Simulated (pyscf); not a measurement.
Elementary routes open to H₃Ge–O–GeH₃ in the gas phase (singlet surface):
A. :HGe–O–GeH₃ [singlet] + H₂ (Ge–H, Ge–H, Ge–H broken; Ge–H, H–H formed)
B. GeH₄ + O=GeH₂ (Ge–O, Ge–H broken; Ge–H formed)

Optimised with ωB97X-D3(BJ)/def2-SVP in PySCF.

### Question
Rank the routes by free-energy barrier at 900 K, lowest first, for ωB97M-D3(BJ)/def2-TZVP energies (ideal gas, 1 atm, RRHO with modes under 100 cm⁻¹ raised to 100, one conformer, R ln 2 for chiral ones without a mode under 150 cm⁻¹).

### Answer
B (264.7 kJ/mol), A (286.5 kJ/mol)

Route B is the fastest of these, ahead of the next by 21.9 kJ/mol. The most stable products are those of A (ΔG = -17.0 kJ/mol), whose barrier is 21.9 kJ/mol higher: the kinetic and the thermodynamic product differ. At 298 K B is still the fastest. B: On the product side the descent ends in a complex, 23.8 kJ/mol under the separated species and 21.5 kJ/mol under the saddle at ωB97X-D3(BJ)/def2-TZVP. Only these routes are compared; each barrier is that of the saddle found, and lower ones may exist. Elements up to Kr have no core potential and no relativistic terms here.
